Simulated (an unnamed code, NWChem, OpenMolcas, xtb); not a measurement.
# Ligand exchange: C3H7Cl + NaNH2 → C3H9N + NaCl

Species: C3H7Cl (1-chloropropane) `CCCCl`, singlet; NaNH2 `[NH2][Na]`, singlet; C3H9N (propylamine) `CCCN`, singlet; NaCl, singlet. The partners trade Cl for NH2: C–Cl and Na–NH2 bonds give way to C–NH2 and Na–Cl.

Shapes, held fixed at every level: PBE0-D4/def2-TZVP. Flexible molecules stand in one conformer, not always the lowest. Programs: unnamed code, NWChem 7.3.0, OpenMolcas 26.06, xtb 6.7.1. A level may come from different programs for different species; with the same settings they agree closely. Electronic energies: no zero-point or thermal term.

```
                             level                    kind  ΔE (kJ/mol)  less CCSD(T)/def2-TZVPP
                          GFN0-xTB          semi-empirical         +3.2                   +207.5
                       HF/def2-SVP            Hartree–Fock       -263.2                    -58.9
                 PBE-D4/def2-TZVPP                     GGA       -193.1                    +11.2
              r2SCAN-D4/def2-TZVPP                meta-GGA       -206.9                     -2.6
B3LYP/6-31G* (spherical functions)           global hybrid       -223.9                    -19.6
                wB97X-V/def2-TZVPP  range-separated hybrid       -210.1                     -5.8
                   CCSD/def2-TZVPP   coupled cluster or CI       -209.8                     -5.5
                CCSD(T)/def2-TZVPP   coupled cluster or CI       -204.3                      0.0
```

The highest level, CCSD(T)/def2-TZVPP, gives ΔE = -204.3 kJ/mol; the levels span -263.2 to +3.2. They disagree on the sign: 1 of 8 are positive. GFN0-xTB strays far from the other rows. The column of differences is taken from that level and isn't an error. No measured value is set beside it here. Correlated rows may include outer-core shells of Na, which these sets cover unevenly.

Run times: CCSD(T)/def2-TZVPP single point in the unnamed code (4 runs, 2 to 13 atoms), 0.55 s to 7.6 min each on 2 to 4 threads. Each time covers all that its run computed. Some hosts were shared, and the unnamed code was a development build.
